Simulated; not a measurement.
Input file for the program: R-B97M-V/def2-TZVPPD on PH3 (SMILES P). Files ending in .json are basis or fitting sets from the Basis Set Exchange.

Input:
```yaml
crystal:
  periodic: [false, false, false]
  atoms:
    - {symbol: P, position_ang: [-0.32522285, -0.08998074, 4.27360715]}
    - {symbol: H, position_ang: [0.84742164, 0.27935837, 3.56648297]}
    - {symbol: H, position_ang: [-0.56262562, -1.22365779, 3.45491181]}
    - {symbol: H, position_ang: [-1.16045018, 0.75117490, 3.49496925]}
basis:
  gaussian:
    orbitals: def2-TZVPPD.json
hamiltonian:
  xc: {name: B97M-V}
scf: {lower_state_search: off}
```

Output:

```
WARN dft: RAYON_NUM_THREADS=1 ignored (pool sized by the plan → 1); use --threads N
Functional definition: B97M-V
these checks for a lower state are left out or cut short: stability, starts, cluster_reference, orbital_swaps, neighbouring_geometries, increment
integrals: 0.02 GiB planned
493 factors; their error is unknown
mean field: 0.24 GiB planned
mean field evaluation 1: about -9334.6181 eV, gradient 1.3e1 eV
mean field evaluation 2: about -9334.9399 eV, gradient 1.1e1 eV
mean field evaluation 4: about -9335.2544 eV, gradient 4.3e-1 eV
mean field evaluation 8: about -9335.2347 eV, gradient 8.7e-3 eV
mean field evaluation 16: about -9335.2347 eV, gradient 2.4e-6 eV
mean field -9335.23470686 eV, -343.0635478278 hartree, gradient 2.5e-6 eV, S^2 0.000000; 0 other end points of the search recorded, 0 dependent functions left out
reference -9335.23474938 eV, -343.0635493904 hartree; 9, 9 occupied and 90, 90 virtual orbitals, 493 factors
Total energy: -9335.23474938 eV, -343.0635493904 hartree
Checks for a lower state left out: stability, starts, cluster_reference, orbital_swaps, neighbouring_geometries, increment
```

Self-consistency was reached.

Cost: roughly 0.8 core-seconds.
